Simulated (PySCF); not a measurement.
Molecule: Thionylimide (O=S=N, HNOS).

Bonds (- single, = double, # triple, : aromatic): N1=S2 1.524 Å, S2=O3 1.471 Å. N1 carries H4.

Spin–spin couplings on one PBE0-D3(BJ)/def2-SVP geometry, PySCF, gas phase, non-relativistic, equivalent pairs averaged; isotopes ³³S, ¹⁷O, ¹⁵N, ¹H; basis pcJ-1.

Q: How do the couplings (Hz) change with the functional? Times are CPU seconds on shared hosts with different chips, so compare them loosely.

A: 
```
functional  functions  ¹J(S2,O3)  ¹J(N1,H4)  ¹J(N1,S2)  ²J(N1,O3)  core-s
       LDA         95       62.6      -46.5       29.1       -6.9     3.5
       PBE         95       61.4      -49.3       27.8       -5.5     5.6
       KT2         95       58.7      -51.2       25.1       -3.7     5.7
     B3LYP         95       66.6      -56.5       27.8       -3.6     3.4
      PBE0         95       66.4      -53.5       27.2       -2.7     5.7
     B97-2         95       63.5      -53.0       24.8       -3.5     5.6
 CAM-B3LYP         95       69.5      -57.1       28.1       -2.1     7.2
``` Left out for a near triplet instability: B3LYP/pcJ-0, BHandHLYP/pcJ-1, HF/pcJ-1.

Hardware used for the timed runs behind this: one thread of Arm Neoverse V1 (where recorded). Some machines were shared with other jobs.
